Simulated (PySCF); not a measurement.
Gas-phase reaction: C4H8 (1-butene) → C2H2 (acetylene) + 2 CH3

Method: PySCF energies (xtb for GFN2) plus ideal-gas RRHO corrections (1 bar). 'Table' is the NASA 1993 thermochemical table (part measured, part estimated). † marks an energy on the PBE0/def2-TZVP geometry and frequencies; other levels use their own. 6-31G* has spherical d functions here. Open shells (unrestricted): CH3 (multiplicity 2); the rest are closed-shell singlets. GFN2 has no spin-polarisation term.

Levels: a) GFN2-xTB; b) M06-2X/def2-TZVP†; c) BLYP/def2-TZVP†; d) HF/6-31G*; e) r2SCAN/def2-TZVP†.

Problem. Order the levels by the distance of their ΔH°(298 K) from the table for this reaction, closest first.

Solution. b (+6 kJ), e (-20 kJ), c (-53 kJ), d (-128 kJ), a (+150 kJ)

The table gives 523 kJ. The order holds for this reaction alone, and for the 1993 entries, some of which have been revised since.
